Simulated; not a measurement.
**Molecular dynamics of BClH₄O**

input.yaml

```yaml
crystal:
  periodic: [false, false, false]
  atoms:
    - { symbol: B, position_ang: [-0.057578, 0.182938, 0.137745] }
    - { symbol: O, position_ang: [-0.06673, -0.004224, 1.689379] }
    - { symbol: H, position_ang: [-0.991104, -0.140217, 1.967345] }
    - { symbol: H, position_ang: [0.956764, -0.1906, -0.362334] }
    - { symbol: Cl, position_ang: [-1.621695, -0.270917, -0.64097] }
    - { symbol: H, position_ang: [-0.000721, 1.525614, 0.182542] }
    - { symbol: H, position_ang: [-0.046835, 1.158708, 1.146894] }
basis:
  gaussian: { orbitals: "6-31G*" }
hamiltonian:
  xc: r2scan
  dispersion: d4
md:
  timestep: 0.5
  n_steps: 200
  ensemble: nve
  temperature: 300.0
  initial_velocities: maxwell_boltzmann
  seed: 11311
```

Launched with:

```bash
$ dft run input.yaml --threads 1 --pin off --max-ram 2048MiB --backend cpu --events-out ev --progress --plain --runs-dir out
```

It starts at the highest image of a converged band. Of that band: Neighbouring images differ by up to 1.3 eV, so the band resolves the path poorly. A vibrational analysis at the climbing image gives one clearly imaginary mode, 1355i cm⁻¹: a first-order saddle point.

Output, in part (step lines, the closing report, with atoms numbered from 0):

```
md step     0: t =     0.00 fs  T =   300.0 K  F+E_penalty+E_count = -15307.82815239 eV  E_kin = 0.193890 eV  conserved = -15307.63426239 eV  (25 SCF iters)
md step     1: t =     0.50 fs  T =   292.6 K  F+E_penalty+E_count = -15307.82323903 eV  E_kin = 0.189132 eV  conserved = -15307.63410706 eV  (30 SCF iters)
md step     2: t =     1.00 fs  T =   273.5 K  F+E_penalty+E_count = -15307.81059618 eV  E_kin = 0.176785 eV  conserved = -15307.63381071 eV  (30 SCF iters)
md step     3: t =     1.50 fs  T =   249.5 K  F+E_penalty+E_count = -15307.79473225 eV  E_kin = 0.161240 eV  conserved = -15307.63349261 eV  (31 SCF iters)
md step     4: t =     2.00 fs  T =   228.0 K  F+E_penalty+E_count = -15307.78059346 eV  E_kin = 0.147346 eV  conserved = -15307.63324782 eV  (30 SCF iters)
md step     5: t =     2.50 fs  T =   214.9 K  F+E_penalty+E_count = -15307.77202754 eV  E_kin = 0.138895 eV  conserved = -15307.63313291 eV  (30 SCF iters)
md step     6: t =     3.00 fs  T =   213.0 K  F+E_penalty+E_count = -15307.77084583 eV  E_kin = 0.137679 eV  conserved = -15307.63316665 eV  (30 SCF iters)
md step     7: t =     3.50 fs  T =   221.5 K  F+E_penalty+E_count = -15307.77651624 eV  E_kin = 0.143186 eV  conserved = -15307.63333006 eV  (30 SCF iters)
[... lines left out ...]
Total energy: -15309.49570479 eV, -562.6135900020 hartree
Atom 0 at    -0.070446    -0.727934     0.458417 Å, force    -2.205577     0.381689    -3.211465 eV/Å
Atom 1 at    -0.190096    -0.626097     1.729776 Å, force    -0.886616     0.851550     3.661116 eV/Å
Atom 2 at    -1.029778    -0.199310     2.074822 Å, force     1.166430    -0.683402    -0.691811 eV/Å
Atom 3 at     0.825094    -1.181617    -0.113619 Å, force     0.815975    -0.274138    -0.300892 eV/Å
Atom 4 at    -1.566995    -0.219179    -0.575965 Å, force     1.109783    -0.275698     0.543045 eV/Å
Atom 5 at    -0.009586    10.759841    -2.378391 Å, force    -0.555172    -0.059932     1.123886 eV/Å
Atom 6 at     0.304696    10.793793    -3.014645 Å, force     0.555178     0.059930    -1.123879 eV/Å
Dipole moment:     0.028907     0.053481     0.393738 e Å
```

The steps, from the saved trajectory:

```tsv
time (fs)	T (K)	potential energy less start (eV)	conserved less start (meV/atom)
0.0	300	0.000	0.00
3.0	213	0.057	0.16
6.0	287	0.009	0.14
9.0	600	-0.193	0.07
12.0	1279	-0.632	0.04
15.0	2066	-1.141	0.05
18.0	2591	-1.481	-0.08
21.0	2543	-1.449	0.14
24.0	2841	-1.643	-0.03
27.0	3072	-1.793	-0.20
30.0	2672	-1.532	0.09
33.0	2355	-1.327	0.21
36.0	2540	-1.447	0.07
39.0	2990	-1.739	-0.09
42.0	3064	-1.787	-0.06
45.0	2815	-1.626	-0.05
48.0	2550	-1.453	0.22
51.0	2762	-1.591	0.00
54.0	2661	-1.526	0.00
57.0	2662	-1.527	-0.05
60.0	2676	-1.534	0.18
63.0	2943	-1.709	-0.03
66.0	2875	-1.664	0.06
69.0	2714	-1.561	-0.03
72.0	2400	-1.357	0.11
75.0	2824	-1.632	-0.15
78.0	2940	-1.706	0.08
81.0	2795	-1.612	0.09
84.0	2714	-1.561	-0.06
87.0	2660	-1.525	0.03
90.0	2767	-1.595	-0.01
93.0	2722	-1.565	0.06
96.0	2649	-1.517	0.07
99.0	2740	-1.577	0.04
```

The run went to its last step. The conserved energy stayed within 0.29 meV per atom of its start (net change -0.016 meV per atom), so the integration is sound. The kinetic energy rose, since the run started high on the potential surface and went downhill. It ends in pieces (BClH2O + H2), so much of that is their flight and rotation, not heat. A run of 0.1 ps of so small a system gives no equilibrium averages. The orbitals stay closed-shell, which can raise the energy where a bond breaks towards radicals; this wasn't checked here.

Between its relaxed ends the band would form B1–H6, O2–H7 and break H6–H7. These pairs go: B1–H6 1.34 → 11.83 Å, O2–H7 1.28 → 12.38 Å, H6–H7 1.03 → 0.71 Å. In the last frame they stand as before the step (other bonds may differ from the relaxed reactants and products). Also parted: B1–H7 1.40 → 12.04 Å. It ends as BClH2O + H2. Pairs count as bonded within 1.25 times the sum of covalent radii (0.12 Å more for H–H).

Last frame:

```xyz
7
Properties=species:S:1:pos:R:3
B -0.070 -0.728 0.458
O -0.190 -0.626 1.730
H -1.030 -0.199 2.075
H 0.825 -1.182 -0.114
Cl -1.567 -0.219 -0.576
H -0.010 10.760 -2.378
H 0.305 10.794 -3.015
```

Run time: 8 min on 1 thread of Arm Neoverse V1 (shared host), peak memory 0.11 GiB.
